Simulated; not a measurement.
Program: an electronic-structure code.

The input (input.yaml):

```yaml
crystal:
  periodic: [false, false, false]
  atoms:
    - { symbol: B, position_ang: [-0.020256, -1.14209, -0.268513] }
    - { symbol: H, position_ang: [-0.045607, -1.768742, 0.75114] }
    - { symbol: F, position_ang: [1.146876, -0.856273, -0.792405] }
    - { symbol: H, position_ang: [-1.003184, -0.765689, -0.839176] }
    - { symbol: Si, position_ang: [0.110308, 3.068249, 1.282083] }
    - { symbol: H, position_ang: [0.816763, 3.646661, 2.44761] }
    - { symbol: H, position_ang: [0.884513, 3.327255, 0.047351] }
    - { symbol: H, position_ang: [-1.235782, 3.674212, 1.163418] }
    - { symbol: H, position_ang: [-0.030931, 1.604716, 1.473292] }
magnetization:
  spin_polarized: true
  initial_magnetization: 1
basis:
  gaussian: { orbitals: def2-SVP }
hamiltonian:
  xc: hf
neb:
  order_check: false
  images: 5
  f_tol: 0.05
  max_iterations: 8
  initial_path: linear
  final_atoms:
    - { symbol: B, position_ang: [0.32988118, 0.71665112, -0.483162] }
    - { symbol: H, position_ang: [-0.96761927, -0.92102049, 2.28090984] }
    - { symbol: F, position_ang: [1.45437077, 0.03377464, -0.43975835] }
    - { symbol: H, position_ang: [-0.57088559, 0.22660586, -1.11147361] }
    - { symbol: Si, position_ang: [0.19235928, 2.53798543, 0.46058967] }
    - { symbol: H, position_ang: [1.20403658, 2.67799915, 1.53739113] }
    - { symbol: H, position_ang: [0.41018671, 3.6160543, -0.54112958] }
    - { symbol: H, position_ang: [-1.16235568, 2.71672198, 1.04238347] }
    - { symbol: H, position_ang: [-0.26727397, -0.81647298, 2.51904942] }
```

Run as:

```bash
$ dft run input.yaml --threads 1 --pin off --max-ram 2048MiB --backend cpu --events-out ev --progress --plain --runs-dir out
```

Problem. What happens when this is run?

Solution. The input was rejected before any iteration.

```
Error: a molecule whose nuclei and cores have a total charge of 34 cannot have a net charge of 0 together with 1 unpaired electrons
```

Run time: the run behind this (9 atoms in its input) lasted 0.03 s of wall time on one thread of Arm Neoverse V2. The host was shared, so the time is rough. The program was a development build.
